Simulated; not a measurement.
Nudged elastic band run: C$_{2}$H$_{6}$O

Input:

```yaml
crystal:
  periodic: [false, false, false]
  atoms:
    - { symbol: C, position_ang: [-0.53869, 0.573012, -0.470741] }
    - { symbol: C, position_ang: [0.313536, -0.602743, -0.008681] }
    - { symbol: O, position_ang: [1.21405, -0.25858, 1.024076] }
    - { symbol: H, position_ang: [-1.189117, 0.288366, -1.314117] }
    - { symbol: H, position_ang: [0.100207, 1.411985, -0.788973] }
    - { symbol: H, position_ang: [-1.191757, 0.933787, 0.343592] }
    - { symbol: H, position_ang: [0.935323, -0.966897, -0.84344] }
    - { symbol: H, position_ang: [-0.34176, -1.449574, 0.286192] }
    - { symbol: H, position_ang: [0.698218, 0.070654, 1.772082] }
basis:
  gaussian: { orbitals: def2-SVP }
hamiltonian:
  xc: b3lyp
  dispersion: d4
neb:
  order_check: false
  images: 9
  f_tol: 0.05
  max_iterations: 60
  initial_path: linear
  final_atoms:
    - { symbol: C, position_ang: [-0.5799566, 0.55814513, -0.44422609] }
    - { symbol: C, position_ang: [0.21814576, -0.63734387, 0.06176434] }
    - { symbol: O, position_ang: [0.77511398, -0.42660172, 1.34288948] }
    - { symbol: H, position_ang: [-1.04835473, 0.3425213, -1.41861683] }
    - { symbol: H, position_ang: [0.0698642, 1.44105355, -0.57703444] }
    - { symbol: H, position_ang: [-1.37163299, 0.82585343, 0.27318576] }
    - { symbol: H, position_ang: [0.99679716, -0.91153246, -0.68086771] }
    - { symbol: H, position_ang: [-0.44176547, -1.51534492, 0.15912945] }
    - { symbol: H, position_ang: [1.38179868, 0.32325957, 1.28376605] }
```

Command:

```bash
$ dft run input.yaml --threads 1 --pin off --max-ram 2048MiB --backend cpu --events-out ev --progress --plain --runs-dir out
```

Output, in part (warnings, iteration lines, the closing report on the highest movable image, with atoms numbered from 0):

```
NEB end point (image 0): max|allowed force component| = 1.097e-2 eV/Å (the criterion of neb.relax_end_points is 1.000e-2)
NEB end point (image 10): max|allowed force component| = 2.833e-3 eV/Å (the criterion of neb.relax_end_points is 1.000e-2)
NEB iter   1: max|band force component| = 5.246e1 eV/Å  barrier→ = 6.7061 eV  barrier← = 6.7062 eV  Δτ_max = 0.1996 Å  (240 SCF iters)
NEB iter   2: max|band force component| = 6.053e0 eV/Å  barrier→ = 0.5105 eV  barrier← = 0.5107 eV  Δτ_max = 0.1299 Å  (231 SCF iters)
NEB iter   3: max|band force component| = 3.901e0 eV/Å  barrier→ = 0.2937 eV  barrier← = 0.2939 eV  Δτ_max = 0.2000 Å  (202 SCF iters)
NEB iter   4: max|band force component| = 4.859e-1 eV/Å  barrier→ = 0.0894 eV  barrier← = 0.0895 eV  CI = image 5  Δτ_max = 0.0552 Å  (210 SCF iters)
NEB iter   5: max|band force component| = 2.495e-1 eV/Å  barrier→ = 0.0718 eV  barrier← = 0.0719 eV  CI = image 5  Δτ_max = 0.0285 Å  (199 SCF iters)
NEB iter   6: max|band force component| = 1.494e-1 eV/Å  barrier→ = 0.0697 eV  barrier← = 0.0698 eV  CI = image 5  Δτ_max = 0.0069 Å  (198 SCF iters)
NEB iter   7: max|band force component| = 5.983e-2 eV/Å  barrier→ = 0.0696 eV  barrier← = 0.0697 eV  CI = image 5  Δτ_max = 0.0051 Å  (173 SCF iters)
NEB iter   8: max|band force component| = 1.055e-2 eV/Å  barrier→ = 0.0695 eV  barrier← = 0.0697 eV  CI = image 5  Δτ_max = 0.0000 Å  (366 SCF iters)
Total energy: -4215.78016992 eV, -154.9270636861 hartree
Atom 0 at    -0.559742     0.538687    -0.397842 Å, force     0.002380     0.000305    -0.001201 eV/Å
Atom 1 at     0.283701    -0.663742    -0.002376 Å, force     0.002128     0.000512     0.000263 eV/Å
Atom 2 at     1.107478    -0.422983     1.123671 Å, force    -0.001237    -0.005978    -0.002519 eV/Å
Atom 3 at    -1.186411     0.316789    -1.276184 Å, force    -0.000664    -0.000179     0.000169 eV/Å
Atom 4 at     0.080164     1.401311    -0.651515 Å, force    -0.000958     0.000829    -0.000184 eV/Å
Atom 5 at    -1.230296     0.837372     0.426209 Å, force    -0.000091    -0.000517     0.000260 eV/Å
Atom 6 at     0.920678    -0.965072    -0.856569 Å, force    -0.000790     0.000004    -0.000547 eV/Å
Atom 7 at    -0.378464    -1.524699     0.213045 Å, force    -0.000357    -0.000572     0.001066 eV/Å
Atom 8 at     0.962902     0.482347     1.421550 Å, force    -0.000410     0.005595     0.002693 eV/Å
Dipole moment:    -0.228783     0.263537    -0.139988 e Å
```

It converged. Another band between the same ends (9 images) ends at a top of the same energy, where a vibrational analysis finds 1 clearly imaginary mode.

Final band (atoms are numbered from 1 in the order of the input):

```
image  path coordinate (Å)  energy (kJ/mol)  dihedral C1–C2–O3–H9 (°)
    0                 0.00              0.0                        59
    1                 0.14              0.5                        51
    2                 0.28              1.9                        40
    3                 0.43              3.9                        28
    4                 0.57              5.9                        14
    5                 0.71              6.7                         0
    6                 0.86              5.8                       -15
    7                 1.01              3.8                       -29
    8                 1.15              1.7                       -41
    9                 1.30              0.4                       -52
   10                 1.45              0.0                       -61
```

The run took 110 s on 1 thread of AMD EPYC 7R43 64-Core Processor (Zen 3) (shared host), peak memory 0.15 GiB.
